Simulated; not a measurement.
Reactions of `OC(O)=CF`.

Calculated with an electronic-structure code (gas phase, PBE0-D4/def2-TZVP geometries, no zero-point term in ΔE). CCSD(T)/CBS adds triple-zeta CCSD(T) − MP2 to the extrapolated MP2 energy (def2 sets, frozen cores). This one scheme is used for every species, atoms too. Double bonds are as drawn, so ΔE can hold a change between cis and trans. Functionals use def2-TZVPP. B3LYP here is the variant with VWN-RPA as its local correlation; programs differ in this. Open shells (•) are unrestricted, without spin–orbit coupling. Spin–orbit coupling would lower the free atoms: a little for C, F, O. Each species was taken in one conformer, which may not be the lowest.

| reaction | HF/CBS(def2) (kJ/mol) | MP2/CBS(def2) (kJ/mol) | B3LYP-D4 (kJ/mol) | CCSD(T)/CBS(def2) (kJ/mol) |
| --- | --- | --- | --- | --- |
| `OC(O)=CF` + NH₃ → `N/C(O)=C\F` + H₂O | -6 | -19 | -11 | -16 |
| `OC(O)=CF` + H₂ → `O/C=C\F` + H₂O | -85 | -83 | -72 | -83 |
| `OC(O)=CF` → 2 C• + F• + 3 H• + 2 O• | 2168 | 3373 | 3247 | 3255 |
| `OC(O)=CF` + H₂ → `C=C(O)O` + H–F | -128 | -136 | -112 | -127 |
| `OC(O)=CF` + HCl → `OC(O)=CCl` + H–F | -23 | -59 | -34 | -45 |
| `OC(O)=CF` + `C=N` → `C=N/C(O)=C/F` + H₂O | -4 | -33 | -22 | -26 |

Largest T1 diagnostic: 0.014, for `C=N/C(O)=C/F`.

Wall times of runs on species here (2 to 10 atoms): PBE0-D4/def2-TZVPP single point (12 runs), 0.05 to 3.7 s each; CCSD(T)/def2-TZVPP single point (12 runs), 0.1 s to 3.3 min each. They ran on 2 to 4 threads of various AMD EPYC, Arm Neoverse and Intel Xeon processors (where recorded). Some hosts were shared, and the program was a development build.
